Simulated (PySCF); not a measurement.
Gas-phase reaction: AlH3.NH3 + C5H6 (cyclopentadiene) → Al(CH3)3 + CN + CH3

Energies from PySCF, thermal terms from the rigid-rotor harmonic-oscillator model, ideal gas at 1 bar. † marks an energy on the PBE0/def2-TZVP geometry and frequencies; other levels use their own. Open shells (unrestricted): CN (multiplicity 2), CH3 (multiplicity 2); the rest are closed-shell singlets. Adducts (AlH3.NH3) have no counterpoise correction, and HF, PBE, BLYP, B3LYP and PBE0 lack dispersion. AlH3.NH3: computed as isolated molecules; such fragments, hydroxides, amides, oligomers or adducts are transient or little studied in the gas.

ωB97M-V/def2-TZVP† gives ΔH°(298 K) = 449 kJ.

Q: What do PBE/def2-SVP, LDA/def2-TZVP†, BLYP/def2-TZVP† give?

A: PBE/def2-SVP: 469 kJ; LDA/def2-TZVP†: 558 kJ; BLYP/def2-TZVP†: 377 kJ. For scale, ΔH°(298 K) is 449 kJ at this level, 452 kJ at ωB97X-V/def2-TZVP†, and runs from 377 to 558 kJ over the 13 levels computed.
